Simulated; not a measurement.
The input, for the program:

```yaml
crystal:
  periodic: [false, false, false]
  atoms:
    - {symbol: Si, position_ang: [0.000000, 0.000000, 0.648898]}
    - {symbol: C, position_ang: [0.000000, 0.000000, -1.754102]}
    - {symbol: H, position_ang: [0.000000, 1.271280, 1.410478]}
    - {symbol: H, position_ang: [0.000000, -1.271280, 1.410478]}
basis:
  gaussian: {orbitals: cc-pVTZ}
magnetization: {spin_polarized: false}
correlation: {method: ccsdt_q, electrons: outside_noble_gas}
```

```sh
$ dft run in.yaml --threads 2 --pin off --events-out ev --progress --plain --max-ram 24576MiB --backend cuda --devices 0, --max-vram 18GiB
```

Output:

```
1133 factors; integrals over basis functions are off by at most 1.6e-7 eV
mean field evaluation 1: about -8915.0218 eV, gradient 1.3e1 eV
mean field evaluation 2: about -8915.0232 eV, gradient 1.3e1 eV
mean field evaluation 4: about -8916.1677 eV, gradient 2.6e0 eV
mean field evaluation 8: about -8916.2826 eV, gradient 6.5e-1 eV
mean field evaluation 16: about -8916.3144 eV, gradient 2.0e-6 eV
mean field evaluation 32: about -8915.6695 eV, gradient 1.7e-6 eV
mean field evaluation 64: about -8915.4689 eV, gradient 3.3e0 eV
mean field evaluation 96: about -8879.8973 eV, gradient 4.8e1 eV
mean field evaluation 128: about -8915.6695 eV, gradient 2.9e-3 eV
mean field evaluation 160: about -8916.1693 eV, gradient 1.8e0 eV
...
mean field -8916.31438105 eV, -327.6685098087 hartree, gradient 2.0e-6 eV, S^2 0.000000; 7 other end points of the search recorded, 0 dependent functions left out; unrestricted orbitals would lower it
...
determinant -8916.31438105 eV, -327.6685098087 hartree, with singles and doubles -8924.70658462 eV, -327.9769176015 hartree
determinant -8915.66953647 eV, -327.6448122074 hartree, with singles and doubles -8923.10708523 eV, -327.9181370830 hartree
unrestricted determinant -8918.17121382 eV, -327.7367471544 hartree, S^2 1.4808
6 core orbitals not correlated: weight in the atoms' cores, before any rotation towards them, 1.000 or more for the frozen orbitals, at most 0.000 for the correlated occupied ones
reference -8916.31438105 eV, -327.6685098087 hartree; 5, 5 occupied and 81, 81 virtual orbitals, 1133 factors
second order -6.86213148 eV of doubles, -0.00000000 eV of singles
...
cycle  15  -8.93460860 eV  change   -2.4e-4 eV  update   2.7e-4
cycle  16  -8.93476144 eV  change   -1.5e-4 eV  update   1.6e-4
cycle  17  -8.93469604 eV  change    6.5e-5 eV  update   8.4e-5
cycle  18  -8.93457828 eV  change    1.2e-4 eV  update   5.0e-5
cycle  19  -8.93457532 eV  change    3.0e-6 eV  update   2.2e-5
cycle  20  -8.93456414 eV  change    1.1e-5 eV  update   1.3e-5
cycle  21  -8.93456993 eV  change   -5.8e-6 eV  update   7.7e-6
cycle  22  -8.93458159 eV  change   -1.2e-5 eV  update   3.2e-6
cycle  23  -8.93458119 eV  change    3.9e-7 eV  update   1.8e-6
cycle  24  -8.93458180 eV  change   -6.1e-7 eV  update   1.1e-6
perturbative correction -0.15364201 eV, -0.0056462398 hartree
Total energy: -8925.40260487 eV, -328.0024958736 hartree
```

The T1 diagnostic is 0.113.

Ran on 2 threads of AMD EPYC 7R13 with a shared H100 80 GB, shared host: 10 s wall, 0.83 GiB peak host memory.
